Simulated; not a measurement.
# Volume per atom (Å³)

A. Mo (bcc, Im-3m)
B. MoSi2 (I4/mmm)

Plane-wave PAW calculations with the program, its default PAW set. Each column's cells are at rest at that level. No structure search was made; lower ones may exist.

```json
[
 {"system": "A", "PBE": "15.79", "r2SCAN (own geometry)": "?"},
 {"system": "B", "PBE": "13.58", "r2SCAN (own geometry)": "13.36"}
]
```

Q: What belongs in the gaps?

A: 
- A, r2SCAN (own geometry): 15.64
